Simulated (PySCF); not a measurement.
# FCI/STO-3G run of SiH4O (silanol)

What is the vertical singlet–triplet gap of SiH4O (silanol) at FCI/STO-3G? 

Program for the calculation: PySCF 2.14.0.

5 further runs of the same task are left out: 5 set aside as unsound or not needed.

## Step 1: The system as given

SiH4O has 6 atoms, charge 0, and is taken as a singlet. SMILES: `O[SiH3]`. The coordinates come from a PBE0-D4/def2-TZVP relaxation.

Bond lengths: O1–Si2 1.648 Å, O1–H3 0.957 Å, Si2–H4 1.489 Å, Si2–H5 1.481 Å, Si2–H6 1.489 Å. Angles: O1–Si2–H4 111.7°, O1–Si2–H5 105.9°, O1–Si2–H6 111.7°, Si2–O1–H3 117.9°, H4–Si2–H5 109.9°, H4–Si2–H6 107.9°, H5–Si2–H6 109.9°.

## Step 2: A single-point energy at FCI/STO-3G

run.py reads:

```python
from pyscf import gto, mcscf
from pyscf import fci

system = gto.Mole()
system.atom = [
    ('O', (0.636700, -1.030300, 0.419000)),
    ('Si', (-0.035700, 0.346500, -0.187000)),
    ('H', (0.069100, -1.629200, 0.904700)),
    ('H', (-1.128300, 0.045700, -1.152800)),
    ('H', (1.060500, 1.064900, -0.875600)),
    ('H', (-0.602300, 1.202400, 0.891700)),
]
system.spin = 0
system.max_memory = 1860
system.verbose = 3
system.basis = 'sto-3g'
system.build()

calc0 = system.RHF()
calc0.conv_tol = 1e-10
calc0.kernel()
if not calc0.converged:
    calc0 = calc0.newton().run(calc0.mo_coeff, calc0.mo_occ)

cas = mcscf.CASCI(calc0, calc0.mo_coeff.shape[-1] - 6, (system.nelec[0] - 6, system.nelec[1] - 6))  # full CI above the frozen core
cas.fcisolver = fci.direct_spin0.FCI(system)  # even spin states alone
cas.kernel()
print('<S^2> = %.4f' % cas.fcisolver.spin_square(cas.ci, cas.ncas, cas.nelecas)[0])
e_final = cas.e_tot
print('E = %.10f Eh' % e_final)
```

Run with:

```
$ OMP_NUM_THREADS=1 python run.py
```

Standard output:

```text
converged SCF energy = -361.762298528007
CASCI E = -361.866753850581  E(CI) = -42.5456941054668  S^2 = 0.0000000
<S^2> = 0.0000
E = -361.8667538506 Eh
```

Wall time 5.7 s (1 thread of Intel Xeon Platinum 8259CL at 2.50GHz (Skylake/Cascade Lake), shared host); peak memory 0.25 GiB.

## Step 3: The triplet, same level

input.py reads:

```python
from pyscf import gto, scf, mcscf

mol = gto.M(
    atom=[
    ('O', (0.636700, -1.030300, 0.419000)),
    ('Si', (-0.035700, 0.346500, -0.187000)),
    ('H', (0.069100, -1.629200, 0.904700)),
    ('H', (-1.128300, 0.045700, -1.152800)),
    ('H', (1.060500, 1.064900, -0.875600)),
    ('H', (-0.602300, 1.202400, 0.891700)),
],
    basis='sto-3g',
    spin=2,
    verbose=3,
    max_memory=1860,
)

mf = scf.ROHF(mol)
mf.conv_tol = 1e-10
mf.kernel()
if not mf.converged:
    mf = mf.newton().run(mf.mo_coeff, mf.mo_occ)

cas = mcscf.CASCI(mf, mf.mo_coeff.shape[-1] - 6, (mol.nelec[0] - 6, mol.nelec[1] - 6))  # full CI above the frozen core
cas.fix_spin_(ss=2.0)
cas.kernel()
energy = cas.e_tot
print('E = %.10f Eh' % energy)
```

Run with:

```
$ OMP_NUM_THREADS=1 python input.py
```

Standard output:

```text
converged SCF energy = -361.436702174262
CASCI E = -361.527276803572  E(CI) = -42.2081014407153  S^2 = 2.0000000
E = -361.5272768036 Eh
```

It took 9.3 s on 1 thread of Intel Xeon Platinum 8259CL at 2.50GHz (Skylake/Cascade Lake), shared host; peak memory 0.22 GiB.

## Step 4: Summary of results

At FCI/STO-3G, 6 core orbitals frozen:

```
                                            quantity          value
                               singlet: total energy  -361.86675 Eh
       singlet: dipole moment (Hartree–Fock density)         1.28 D
        singlet: HOMO energy (Hartree–Fock orbitals)       -9.26 eV
        singlet: LUMO energy (Hartree–Fock orbitals)       13.34 eV
      singlet: HOMO–LUMO gap (Hartree–Fock orbitals)       22.60 eV
singlet: correlation energy (6 core orbitals frozen)     -104.5 mEh
                               triplet: total energy  -361.52728 Eh
       triplet: dipole moment (Hartree–Fock density)         2.01 D
triplet: correlation energy (6 core orbitals frozen)      -90.6 mEh
    vertical energy of the triplet above the singlet       9.238 eV
```

What this shows: At this shape the triplet lies 9.24 eV (891 kJ/mol) above the singlet. In a minimal basis such a difference can be off by several eV, whatever the method.
